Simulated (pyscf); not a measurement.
HO–CH(F)–F (SMILES OC(F)F) + F–SiH₃ (SMILES F[SiH3]) -> F–CH(F)–O–SiH₃ (SMILES FC(F)O[SiH3]) + HF (SMILES F) (four-centre exchange; singlet surface; H–O, F–Si broken, O–Si, F–H formed). Single points on ωB97X-D3(BJ)/def2-SVP structures (PySCF, gas phase). Energies in kcal/mol from the separated reactants.

```tsv
level	barrier	reaction energy
PBE/def2-TZVP	…	…
r²SCAN/def2-TZVP	31.5	+12.8
B3LYP-D3(BJ)/def2-TZVP	34.0	+12.3
M06-2X/def2-TZVP	33.5	+11.4
ωB97M-D3(BJ)/def2-TZVP	33.6	+12.4
HF/def2-TZVP	…	+14.0
```

### Question
Complete the blanks.

### Answer

- PBE/def2-TZVP, barrier: 30.4
- PBE/def2-TZVP, reaction energy: +13.3
- HF/def2-TZVP, barrier: 52.3

The functionals in the table span 3.5 kcal/mol in this barrier, from PBE to B3LYP-D3(BJ). On the product side the descent ends in a complex, 4.8 kcal/mol under the separated species and 26.7 kcal/mol under the saddle at ωB97X-D3(BJ)/def2-TZVP. This is the saddle that the search found; another between the same sides may lie lower.
